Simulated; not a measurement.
# Molecular dynamics of FH5SSi

input.yaml

```yaml
crystal:
  periodic: [false, false, false]
  atoms:
    - { symbol: Si, position_ang: [-0.220172, 0.027103, -0.14437] }
    - { symbol: F, position_ang: [-0.174783, 0.074083, 1.802056] }
    - { symbol: H, position_ang: [1.202574, -0.386372, 0.047415] }
    - { symbol: H, position_ang: [-0.257669, 1.453249, -0.541467] }
    - { symbol: H, position_ang: [-0.636905, -0.886264, -1.251311] }
    - { symbol: S, position_ang: [-2.511531, 0.041541, 0.672837] }
    - { symbol: H, position_ang: [-2.707997, -1.290395, 0.69496] }
    - { symbol: H, position_ang: [-1.281317, 0.094253, 1.820379] }
basis:
  gaussian: { orbitals: "6-31G*" }
hamiltonian:
  xc: pbe0
md:
  timestep: 0.5
  n_steps: 200
  ensemble: nve
  temperature: 100.0
  initial_velocities: maxwell_boltzmann
  seed: 5690
```

Run as:

```bash
$ dft run input.yaml --threads 1 --pin off --max-ram 2048MiB --backend cpu --events-out ev --progress --plain --runs-dir out
```

It starts at the highest image of a converged band, a first-order saddle point between two minima.

Output, in part (one step line in 3, the closing report, with atoms numbered from 0):

```
md step     0: t =     0.00 fs  T =   100.0 K  F+E_penalty+E_count = -21499.56134548 eV  E_kin = 0.077556 eV  conserved = -21499.48378948 eV  (23 SCF iters)
md step     3: t =     1.50 fs  T =    90.1 K  F+E_penalty+E_count = -21499.55366605 eV  E_kin = 0.069899 eV  conserved = -21499.48376755 eV  (24 SCF iters)
md step     6: t =     3.00 fs  T =    66.0 K  F+E_penalty+E_count = -21499.53481292 eV  E_kin = 0.051151 eV  conserved = -21499.48366223 eV  (23 SCF iters)
md step     9: t =     4.50 fs  T =    45.9 K  F+E_penalty+E_count = -21499.51917469 eV  E_kin = 0.035589 eV  conserved = -21499.48358579 eV  (22 SCF iters)
md step    12: t =     6.00 fs  T =    42.5 K  F+E_penalty+E_count = -21499.51663057 eV  E_kin = 0.032997 eV  conserved = -21499.48363406 eV  (22 SCF iters)
md step    15: t =     7.50 fs  T =    48.7 K  F+E_penalty+E_count = -21499.52146384 eV  E_kin = 0.037752 eV  conserved = -21499.48371195 eV  (23 SCF iters)
md step    18: t =     9.00 fs  T =    51.3 K  F+E_penalty+E_count = -21499.52351300 eV  E_kin = 0.039800 eV  conserved = -21499.48371278 eV  (24 SCF iters)
md step    21: t =    10.50 fs  T =    48.5 K  F+E_penalty+E_count = -21499.52130390 eV  E_kin = 0.037625 eV  conserved = -21499.48367924 eV  (23 SCF iters)
md step    24: t =    12.00 fs  T =    44.8 K  F+E_penalty+E_count = -21499.51838331 eV  E_kin = 0.034724 eV  conserved = -21499.48365890 eV  (23 SCF iters)
md step    27: t =    13.50 fs  T =    43.5 K  F+E_penalty+E_count = -21499.51739207 eV  E_kin = 0.033742 eV  conserved = -21499.48365041 eV  (23 SCF iters)
md step    30: t =    15.00 fs  T =    46.0 K  F+E_penalty+E_count = -21499.51933198 eV  E_kin = 0.035673 eV  conserved = -21499.48365925 eV  (22 SCF iters)
md step    33: t =    16.50 fs  T =    50.5 K  F+E_penalty+E_count = -21499.52287245 eV  E_kin = 0.039186 eV  conserved = -21499.48368659 eV  (22 SCF iters)
md step    36: t =    18.00 fs  T =    52.5 K  F+E_penalty+E_count = -21499.52444186 eV  E_kin = 0.040737 eV  conserved = -21499.48370499 eV  (23 SCF iters)
md step    39: t =    19.50 fs  T =    49.1 K  F+E_penalty+E_count = -21499.52177942 eV  E_kin = 0.038093 eV  conserved = -21499.48368654 eV  (22 SCF iters)
md step    42: t =    21.00 fs  T =    43.4 K  F+E_penalty+E_count = -21499.51730562 eV  E_kin = 0.033652 eV  conserved = -21499.48365324 eV  (23 SCF iters)
md step    45: t =    22.50 fs  T =    40.9 K  F+E_penalty+E_count = -21499.51536912 eV  E_kin = 0.031721 eV  conserved = -21499.48364800 eV  (24 SCF iters)
md step    48: t =    24.00 fs  T =    43.3 K  F+E_penalty+E_count = -21499.51721720 eV  E_kin = 0.033561 eV  conserved = -21499.48365604 eV  (24 SCF iters)
md step    51: t =    25.50 fs  T =    50.2 K  F+E_penalty+E_count = -21499.52260585 eV  E_kin = 0.038962 eV  conserved = -21499.48364408 eV  (24 SCF iters)
md step    54: t =    27.00 fs  T =    64.1 K  F+E_penalty+E_count = -21499.53332726 eV  E_kin = 0.049688 eV  conserved = -21499.48363895 eV  (24 SCF iters)
md step    57: t =    28.50 fs  T =    85.0 K  F+E_penalty+E_count = -21499.54958274 eV  E_kin = 0.065893 eV  conserved = -21499.48369019 eV  (24 SCF iters)
md step    60: t =    30.00 fs  T =   103.9 K  F+E_penalty+E_count = -21499.56431021 eV  E_kin = 0.080545 eV  conserved = -21499.48376505 eV  (24 SCF iters)
md step    63: t =    31.50 fs  T =   108.8 K  F+E_penalty+E_count = -21499.56813561 eV  E_kin = 0.084383 eV  conserved = -21499.48375280 eV  (23 SCF iters)
md step    66: t =    33.00 fs  T =   102.4 K  F+E_penalty+E_count = -21499.56305913 eV  E_kin = 0.079416 eV  conserved = -21499.48364350 eV  (24 SCF iters)
md step    69: t =    34.50 fs  T =   102.5 K  F+E_penalty+E_count = -21499.56304064 eV  E_kin = 0.079460 eV  conserved = -21499.48358051 eV  (24 SCF iters)
md step    72: t =    36.00 fs  T =   119.0 K  F+E_penalty+E_count = -21499.57593287 eV  E_kin = 0.092274 eV  conserved = -21499.48365909 eV  (23 SCF iters)
md step    75: t =    37.50 fs  T =   140.3 K  F+E_penalty+E_count = -21499.59252804 eV  E_kin = 0.108787 eV  conserved = -21499.48374117 eV  (23 SCF iters)
md step    78: t =    39.00 fs  T =   157.1 K  F+E_penalty+E_count = -21499.60543900 eV  E_kin = 0.121833 eV  conserved = -21499.48360643 eV  (22 SCF iters)
md step    81: t =    40.50 fs  T =   189.7 K  F+E_penalty+E_count = -21499.63066535 eV  E_kin = 0.147089 eV  conserved = -21499.48357649 eV  (23 SCF iters)
md step    84: t =    42.00 fs  T =   240.9 K  F+E_penalty+E_count = -21499.67060381 eV  E_kin = 0.186826 eV  conserved = -21499.48377822 eV  (23 SCF iters)
md step    87: t =    43.50 fs  T =   282.5 K  F+E_penalty+E_count = -21499.70286752 eV  E_kin = 0.219128 eV  conserved = -21499.48373966 eV  (23 SCF iters)
md step    90: t =    45.00 fs  T =   318.2 K  F+E_penalty+E_count = -21499.73040879 eV  E_kin = 0.246804 eV  conserved = -21499.48360470 eV  (23 SCF iters)
md step    93: t =    46.50 fs  T =   367.7 K  F+E_penalty+E_count = -21499.76882126 eV  E_kin = 0.285153 eV  conserved = -21499.48366847 eV  (24 SCF iters)
md step    96: t =    48.00 fs  T =   421.1 K  F+E_penalty+E_count = -21499.81040093 eV  E_kin = 0.326601 eV  conserved = -21499.48380035 eV  (23 SCF iters)
md step    99: t =    49.50 fs  T =   461.4 K  F+E_penalty+E_count = -21499.84148167 eV  E_kin = 0.357841 eV  conserved = -21499.48364117 eV  (24 SCF iters)
md step   102: t =    51.00 fs  T =   511.1 K  F+E_penalty+E_count = -21499.87994014 eV  E_kin = 0.396369 eV  conserved = -21499.48357152 eV  (23 SCF iters)
md step   105: t =    52.50 fs  T =   579.5 K  F+E_penalty+E_count = -21499.93317032 eV  E_kin = 0.449410 eV  conserved = -21499.48376033 eV  (24 SCF iters)
md step   108: t =    54.00 fs  T =   642.3 K  F+E_penalty+E_count = -21499.98183489 eV  E_kin = 0.498159 eV  conserved = -21499.48367631 eV  (24 SCF iters)
md step   111: t =    55.50 fs  T =   709.9 K  F+E_penalty+E_count = -21500.03413703 eV  E_kin = 0.550571 eV  conserved = -21499.48356569 eV  (22 SCF iters)
md step   114: t =    57.00 fs  T =   797.6 K  F+E_penalty+E_count = -21500.10231153 eV  E_kin = 0.618589 eV  conserved = -21499.48372235 eV  (23 SCF iters)
md step   117: t =    58.50 fs  T =   883.1 K  F+E_penalty+E_count = -21500.16873870 eV  E_kin = 0.684923 eV  conserved = -21499.48381542 eV  (23 SCF iters)
md step   120: t =    60.00 fs  T =   957.3 K  F+E_penalty+E_count = -21500.22603349 eV  E_kin = 0.742419 eV  conserved = -21499.48361415 eV  (23 SCF iters)
md step   123: t =    61.50 fs  T =  1043.5 K  F+E_penalty+E_count = -21500.29311188 eV  E_kin = 0.809280 eV  conserved = -21499.48383196 eV  (22 SCF iters)
md step   126: t =    63.00 fs  T =  1115.3 K  F+E_penalty+E_count = -21500.34887398 eV  E_kin = 0.865017 eV  conserved = -21499.48385703 eV  (25 SCF iters)
md step   129: t =    64.50 fs  T =  1168.5 K  F+E_penalty+E_count = -21500.38987563 eV  E_kin = 0.906239 eV  conserved = -21499.48363712 eV  (23 SCF iters)
md step   132: t =    66.00 fs  T =  1231.7 K  F+E_penalty+E_count = -21500.43909956 eV  E_kin = 0.955277 eV  conserved = -21499.48382303 eV  (23 SCF iters)
md step   135: t =    67.50 fs  T =  1278.5 K  F+E_penalty+E_count = -21500.47555942 eV  E_kin = 0.991566 eV  conserved = -21499.48399352 eV  (28 SCF iters)
md step   138: t =    69.00 fs  T =  1289.9 K  F+E_penalty+E_count = -21500.48407755 eV  E_kin = 1.000425 eV  conserved = -21499.48365300 eV  (22 SCF iters)
md step   141: t =    70.50 fs  T =  1306.2 K  F+E_penalty+E_count = -21500.49693253 eV  E_kin = 1.013055 eV  conserved = -21499.48387769 eV  (23 SCF iters)
md step   144: t =    72.00 fs  T =  1303.0 K  F+E_penalty+E_count = -21500.49443509 eV  E_kin = 1.010538 eV  conserved = -21499.48389709 eV  (23 SCF iters)
md step   147: t =    73.50 fs  T =  1276.0 K  F+E_penalty+E_count = -21500.47324592 eV  E_kin = 0.989607 eV  conserved = -21499.48363912 eV  (22 SCF iters)
md step   150: t =    75.00 fs  T =  1259.0 K  F+E_penalty+E_count = -21500.46028134 eV  E_kin = 0.976443 eV  conserved = -21499.48383877 eV  (22 SCF iters)
md step   153: t =    76.50 fs  T =  1228.1 K  F+E_penalty+E_count = -21500.43631396 eV  E_kin = 0.952483 eV  conserved = -21499.48383060 eV  (22 SCF iters)
md step   156: t =    78.00 fs  T =  1189.9 K  F+E_penalty+E_count = -21500.40635963 eV  E_kin = 0.922828 eV  conserved = -21499.48353172 eV  (21 SCF iters)
md step   159: t =    79.50 fs  T =  1178.2 K  F+E_penalty+E_count = -21500.39767496 eV  E_kin = 0.913784 eV  conserved = -21499.48389133 eV  (21 SCF iters)
md step   162: t =    81.00 fs  T =  1153.4 K  F+E_penalty+E_count = -21500.37819436 eV  E_kin = 0.894506 eV  conserved = -21499.48368834 eV  (22 SCF iters)
md step   165: t =    82.50 fs  T =  1138.2 K  F+E_penalty+E_count = -21500.36627170 eV  E_kin = 0.882727 eV  conserved = -21499.48354497 eV  (21 SCF iters)
md step   168: t =    84.00 fs  T =  1151.2 K  F+E_penalty+E_count = -21500.37673659 eV  E_kin = 0.892859 eV  conserved = -21499.48387805 eV  (21 SCF iters)
md step   171: t =    85.50 fs  T =  1151.0 K  F+E_penalty+E_count = -21500.37637776 eV  E_kin = 0.892707 eV  conserved = -21499.48367076 eV  (21 SCF iters)
md step   174: t =    87.00 fs  T =  1161.5 K  F+E_penalty+E_count = -21500.38449016 eV  E_kin = 0.900846 eV  conserved = -21499.48364451 eV  (21 SCF iters)
md step   177: t =    88.50 fs  T =  1184.9 K  F+E_penalty+E_count = -21500.40286217 eV  E_kin = 0.918943 eV  conserved = -21499.48391956 eV  (28 SCF iters)
md step   180: t =    90.00 fs  T =  1188.7 K  F+E_penalty+E_count = -21500.40550807 eV  E_kin = 0.921892 eV  conserved = -21499.48361608 eV  (22 SCF iters)
md step   183: t =    91.50 fs  T =  1210.0 K  F+E_penalty+E_count = -21500.42216684 eV  E_kin = 0.938463 eV  conserved = -21499.48370339 eV  (23 SCF iters)
md step   186: t =    93.00 fs  T =  1237.5 K  F+E_penalty+E_count = -21500.44364197 eV  E_kin = 0.959724 eV  conserved = -21499.48391846 eV  (28 SCF iters)
md step   189: t =    94.50 fs  T =  1245.2 K  F+E_penalty+E_count = -21500.44931369 eV  E_kin = 0.965740 eV  conserved = -21499.48357370 eV  (22 SCF iters)
md step   192: t =    96.00 fs  T =  1269.2 K  F+E_penalty+E_count = -21500.46819782 eV  E_kin = 0.984324 eV  conserved = -21499.48387371 eV  (28 SCF iters)
md step   195: t =    97.50 fs  T =  1274.7 K  F+E_penalty+E_count = -21500.47253112 eV  E_kin = 0.988621 eV  conserved = -21499.48390984 eV  (28 SCF iters)
md step   198: t =    99.00 fs  T =  1255.7 K  F+E_penalty+E_count = -21500.45745188 eV  E_kin = 0.973838 eV  conserved = -21499.48361432 eV  (22 SCF iters)
md step   200: t =   100.00 fs  T =  1251.7 K  F+E_penalty+E_count = -21500.45447102 eV  E_kin = 0.970740 eV  conserved = -21499.48373103 eV  (24 SCF iters)
Total energy: -21500.45449444 eV, -790.1271291392 hartree
Atom 0 at    -0.565089    -0.061628    -0.670271 Å, force     0.050625     0.778922    -0.424988 eV/Å
Atom 1 at     0.140026     0.308659     2.917571 Å, force    -0.882435    -0.280044    -0.516522 eV/Å
Atom 2 at    -0.080705    -1.422058    -0.971200 Å, force    -0.089362    -0.283002     0.194794 eV/Å
Atom 3 at     0.448118     0.715686     0.082428 Å, force     0.004840    -0.058882     0.021096 eV/Å
Atom 4 at    -0.797545     0.629699    -1.983017 Å, force     0.004833    -0.146622     0.213550 eV/Å
Atom 5 at    -2.391922    -0.010609     0.498898 Å, force     0.212360    -0.593156     0.006066 eV/Å
Atom 6 at    -2.683215    -1.321841     0.290192 Å, force    -0.040964     0.336524     0.101990 eV/Å
Atom 7 at    -0.695477     0.092665     2.511716 Å, force     0.740103     0.246259     0.404014 eV/Å
Dipole moment:    -0.191881    -0.333818    -0.406175 e Å
```

The run went to its last step. The conserved energy stayed within 0.034 meV per atom of its start (net change 0.0073 meV per atom), so the integration is sound. The kinetic energy rose, since the run started high on the potential surface and went downhill. It ends in pieces (FH + H4SSi), so much of that is their flight and rotation, not heat. A run of 0.1 ps of so small a system gives no equilibrium averages. The orbitals stay closed-shell, which can raise the energy where a bond breaks towards radicals; this wasn't checked here.

Between its relaxed ends the band would form Si1–S6, F2–H8 and break Si1–F2, S6–H8. These pairs go: Si1–S6 2.43 → 2.17 Å, F2–H8 1.11 → 0.95 Å, Si1–F2 1.95 → 3.68 Å, S6–H8 1.68 → 2.63 Å. In the last frame they stand as after the step (other bonds may differ from the relaxed reactants and products). It ends as FH + H4SSi. Pairs count as bonded within 1.25 times the sum of covalent radii (0.12 Å more for H–H).

Last frame:

```xyz
8
Properties=species:S:1:pos:R:3
Si -0.565 -0.062 -0.670
F 0.140 0.309 2.918
H -0.081 -1.422 -0.971
H 0.448 0.716 0.082
H -0.797 0.630 -1.983
S -2.392 -0.011 0.499
H -2.683 -1.322 0.290
H -0.696 0.093 2.512
```

The run took 9.2 min on 1 thread of AMD EPYC 7R43 64-Core Processor (Zen 3) (shared host), peak memory 0.13 GiB.
